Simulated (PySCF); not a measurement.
First-order multiplets

Structure with atom numbers: `[N:1]#[C:2][CH:3]([F:4])[C:5]#[N:6]`; H(Xn) means a hydrogen on atom n.

In vacuum, non-relativistic Hamiltonian, single conformer, rapidly exchanging positions averaged. B3LYP/pcJ-1 coupling constants; geometry from PBE0-D3(BJ)/def2-SVP; NMR shieldings at PBE0/pcSseg-1/GIAO; PySCF.

δ = σ(ref) − σ, references computed at the same level: ¹⁹F (σref 177.25) against CFCl3; ¹³C (σref 184.41) and ¹H (σref 31.27) vs TMS.

Spectrometer: 400 MHz for ¹H. First-order analysis; couplings under 1 Hz (under 4 Hz in carbon signals) are ignored, and nearly equal couplings are merged; the smaller ones broaden or split the lines further.

Question: What pattern does F4 show (¹⁹F)?

Answer: A doublet at δ -216.9: 51.5 Hz to H(C3) (1 × ¹H, 2 bonds away). Lines in Hz from the centre (relative intensity): +25.8 (1), -25.8 (1). The outer lines are 51.5 Hz apart, the sum of the couplings kept, or 0.137 ppm at this field.

Question: What pattern does C2/C5 show in the proton-coupled ¹³C spectrum?

Answer: A doublet of doublets at δ 114.8: 30.2 Hz to F4 (1 × ¹⁹F, 2 bonds away), 9.9 Hz to H(C3) (1 × ¹H, 2 bonds away). Lines in Hz from the centre (relative intensity): +20.1 (1), +10.2 (1), -10.2 (1), -20.1 (1). The outer lines are 40.1 Hz apart, the sum of the couplings kept, or 0.399 ppm at this field.

Question: What pattern does H(C3) show (¹H)?

Answer: A doublet at δ 5.33: 51.5 Hz to F4 (1 × ¹⁹F, 2 bonds away). Lines in Hz from the centre (relative intensity): +25.8 (1), -25.8 (1). The outer lines are 51.5 Hz apart, the sum of the couplings kept, or 0.129 ppm at this field.

Wall times with 7 atoms in the input: PBE0/pcSseg-1 NMR shielding, 9.3 s; B3LYP/pcJ-1 indirect spin-spin coupling, 27 s. They ran on one thread (processor not recorded). This isn't a like-for-like benchmark.
